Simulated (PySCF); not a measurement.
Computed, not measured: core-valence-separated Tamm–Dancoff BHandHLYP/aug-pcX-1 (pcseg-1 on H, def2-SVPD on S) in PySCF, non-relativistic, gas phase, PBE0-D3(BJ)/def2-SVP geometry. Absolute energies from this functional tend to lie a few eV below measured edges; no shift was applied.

Main lines of an unknown, eV (oscillator strength): C K: 284.0 (0.053), 284.5 (0.067), 284.8 (0.051), 286.1 (0.020), 286.6 (0.012); N K: 396.6 (0.064), 397.7 (0.060), 402.1 (0.008). Listed: the first five lines at most of each edge with a tenth or more of its strongest line's intensity; roots within 0.03 eV on the same or equivalent atoms are summed. Only the lowest roots were sought, and the top ones are left out.

Problem. Which candidate gives them?
A. methyl thiocyanate, `CSC#N`
B. methylisothiocyanate, `CN=C=S`
C. 2-sulfanylacetonitrile, `N#CCS`

Solution. A. 

- `CSC#N`: C K: 284.0 (0.053), 284.5 (0.067), 284.8 (0.051), 286.1 (0.020), 286.6 (0.012); N K: 396.6 (0.064), 397.7 (0.060), 402.1 (0.008). First C line listed at 284.0 eV, hole on the cyano carbon (1s→π*); first N line listed at 396.6 eV, hole on the cyano nitrogen (1s→π*).
- `CN=C=S`: C K: 285.2 (0.158), 287.5 (0.050), 288.1 (0.028), 288.7 (0.024), 289.3 (0.033); N K: 399.1 (0.084), 403.8 (0.012). First C line listed at 285.2 eV, hole on the isothiocyanate carbon; first N line listed at 399.1 eV, hole on the isothiocyanate nitrogen.
- `N#CCS`: C K: 283.9 (0.058), 284.1 (0.064), 285.9 (0.042), 287.2 (0.007), 287.5 (0.022); N K: 397.2 (0.062), 397.4 (0.063). First C line listed at 283.9 eV, hole on the nitrile carbon (1s→π*); first N line listed at 397.2 eV, hole on the nitrile nitrogen (1s→π*).

One conformer each; other structures than these candidates weren't tested.

Timing: 3 timed runs behind this (inputs of 7 atoms) took 4.6 to 13 s of wall time each, on one thread of Intel Xeon at 2.6 GHz (where recorded). Some hosts were shared with other jobs, which can slow a run.
